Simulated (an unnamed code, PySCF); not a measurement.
Gas-phase reaction (SMILES): CCCO + 2 C (CH4) → 2 CC (C2H6) + CO (CH4O) [methanol]; bond separation energy.

Each molecule is optimised on its own at B3LYP-D3(BJ)/def2-TZVP (unnamed code), one conformer each, not searched for the lowest. Correlated levels leave the core frozen unless marked. Spin-orbit coupling is left out. Non-relativistic. Basis-set limits of correlation are two-point, X^-3; Hartree-Fock from the larger set. The bracket is a focal-point correction in the basis named. Thermal terms are rigid-rotor harmonic-oscillator values from B3LYP-D3(BJ) frequencies (PySCF) at 298.15 K and 1 atm. 1 Eh = 627.5095 kcal/mol.

```csv
species,"E, RI-MP2/CBS(cc-pVTZ,cc-pVQZ)+[CCSD(T)-MP2]/cc-pVTZ (unnamed code) (Eh)","E, r2SCAN-D4/def2-TZVPD (unnamed code + dftd4) (Eh)",H - E (Eh),G - E (Eh)
CCCO,-194.13937,-194.31523,0.11471,0.08032
C (CH4),-40.46125,-40.49957,0.04840,0.02728
CC (C2H6),-79.71807,-79.79874,0.07887,0.05302
CO (CH4O),-115.61425,-115.70530,0.05533,0.02827
```

Question: Work out ΔE and ΔH, ΔG, ΔS and the equilibrium constant at 298.15 K at the first level, then ΔH at the second.

Answer: 
1. ΔE = [2×(-79.71807) + (-115.61425)] - [(-194.13937) + 2×(-40.46125)] = 0.01148 Eh = 7.2 kcal/mol at RI-MP2/CBS(cc-pVTZ,cc-pVQZ)+[CCSD(T)-MP2]/cc-pVTZ.
2. The terms H - E add up to 0.00156 Eh, so ΔH = (0.01148 + (0.00156))×627.5095 = 8.2 kcal/mol.
3. The terms G - E add up to -0.00057 Eh, so ΔG = 6.8 kcal/mol, and ΔS = (0.00156 - (-0.00057))×627509.5/298.15 = 4.5 cal/(mol K).
4. log10 K = -ΔG/(RT ln 10) = -5.0, with RT ln 10 = 1.3642 kcal/mol.
5. At r2SCAN-D4/def2-TZVPD the same steps give ΔE = 7.3 and ΔH = 8.3 kcal/mol, a shift of +0.1 from the first level.
6. Tabulated enthalpies of formation (CCCO -61.0 kcal/mol, CRC Handbook; C (CH4) -17.8 kcal/mol, ATcT 1.112; CC (C2H6) -20.0 kcal/mol, ATcT 1.112; CO (CH4O) -48.0 kcal/mol, ATcT 1.112) give ΔH = 8.6, so the errors are -0.4 and -0.3 kcal/mol; the tables hold anharmonic motion, scalar relativity, and any other conformers, which both levels lack, and core correlation, which the frozen-core level lacks. G2/97 and CRC values are older and not checked against later work.
